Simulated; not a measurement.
Computed with an electronic-structure code.

Basis-set series for C3H6FN (`CCC(=N)F`). The species carries charge 0 and has multiplicity 1. All single points use the PBE0-D4/def2-TZVP geometry. It is one conformer, not always the lowest.

```json
{"functional": "PBE0-D4", "basis": "def2-SVP", "functions": "100", "energy (Eh)": "-272.02315", "HOMO (eV)": "-8.28", "LUMO (eV)": "0.44"}
{"functional": "PBE0-D4", "basis": "def2-QZVPP", "functions": "465", "energy (Eh)": "-272.35230", "HOMO (eV)": "-8.56", "LUMO (eV)": "0.05"}
{"functional": "ωB97M-V", "basis": "def2-SVP", "functions": "100", "energy (Eh)": "-272.20436", "HOMO (eV)": "-10.70", "LUMO (eV)": "2.72"}
{"functional": "ωB97M-V", "basis": "def2-QZVPP", "functions": "465", "energy (Eh)": "-272.54530", "HOMO (eV)": "-11.01", "LUMO (eV)": "1.78"}
```

Give the rows for def2-TZVPP. (Best estimate.)

The calculation gave: 
| functional | basis | functions | energy (Eh) | HOMO (eV) | LUMO (eV) |
| --- | --- | --- | --- | --- | --- |
| PBE0-D4 | def2-TZVPP | 239 | -272.33767 | -8.52 | 0.17 |
| ωB97M-V | def2-TZVPP | 239 | -272.53128 | -10.97 | 2.28 |

Positive LUMOs are unbound and depend on the basis.

Wall-clock times of runs on this molecule (11 atoms): PBE0-D4/def2-SVP single point, 0.85 s; PBE0-D4/def2-QZVPP single point, 6 s; wB97M-V/def2-TZVPP single point, 8.5 s; PBE0-D4/def2-TZVP vibrational analysis, 2 min. They ran on 4 threads of Arm Neoverse V1. The hosts were shared, so the times are rough. The program was a development build.
